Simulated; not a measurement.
Born–Oppenheimer molecular dynamics of BClH4O (7 atoms, charge 0, multiplicity 1). It starts at the highest image of a converged band, a first-order saddle point between two minima.

Theory: RKS PBE-D4/6-31G* in the program.

```
ensemble                      : NVE (velocity Verlet)
time step                     : 0.5 fs
steps asked                   : 200
starting velocities drawn for : 100 K
seed                          : 10006
```

First frame:

```xyz
7
Properties=species:S:1:pos:R:3
B 0.079 0.240 0.028
Cl 0.054 -0.184 2.192
O 1.321 0.052 -0.516
H 1.379 -0.819 -0.952
H -0.975 -0.205 -0.327
H -0.056 1.531 0.282
H 0.035 1.103 1.180
```

Q: What does the run give?

A: All steps were run.

| Quantity | Value |
| --- | --- |
| steps done | 200 |
| time covered | 100 fs |
| mean temperature over the second half | 1851 K |
| spread of the potential energy over the second half | 27.5 meV per atom |
| mean potential energy of the second half above the start | -161.7 meV per atom |

The conserved energy stayed within 0.13 meV per atom of its start (net change -0.053 meV per atom), so the integration is sound. The kinetic energy rose, since the run started high on the potential surface and went downhill. It ends in pieces (BClH2O + H2), so much of that is their flight and rotation, not heat. A run of 0.1 ps of so small a system gives no equilibrium averages. The orbitals stay closed-shell, which can raise the energy where a bond breaks towards radicals; this wasn't checked here.

Q: What happens to the structure?

A: Between its relaxed ends the band would form B1–H6, Cl2–H7 and break B1–Cl2, H6–H7. These pairs go: B1–H6 1.32 → 5.96 Å, Cl2–H7 1.64 → 7.22 Å, B1–Cl2 2.21 → 1.67 Å, H6–H7 1.00 → 0.76 Å. In the last frame they stand as before the step (other bonds may differ from the relaxed reactants and products). It ends as BClH2O + H2. Pairs count as bonded within 1.25 times the sum of covalent radii (0.12 Å more for H–H). This is one draw of velocities; another would differ in detail.

Q: How do temperature and energy run in time?

A: 
| time (fs) | T (K) | potential energy less start (eV) | conserved less start (meV/atom) |
| --- | --- | --- | --- |
| 0 | 100 | 0.000 | 0.00 |
| 8 | 26 | 0.048 | 0.02 |
| 16 | 68 | 0.021 | 0.01 |
| 24 | 66 | 0.022 | 0.02 |
| 32 | 207 | -0.069 | 0.02 |
| 40 | 649 | -0.355 | 0.02 |
| 48 | 1390 | -0.834 | 0.01 |
| 56 | 1949 | -1.195 | -0.02 |
| 64 | 2119 | -1.305 | -0.03 |
| 72 | 1869 | -1.144 | -0.03 |
| 80 | 1328 | -0.794 | 0.03 |
| 88 | 1623 | -0.984 | 0.01 |
| 96 | 2370 | -1.468 | -0.12 |

Time of the run: 4.1 min on 1 thread of Arm Neoverse V1, with other jobs on the host, peak memory 0.098 GiB.
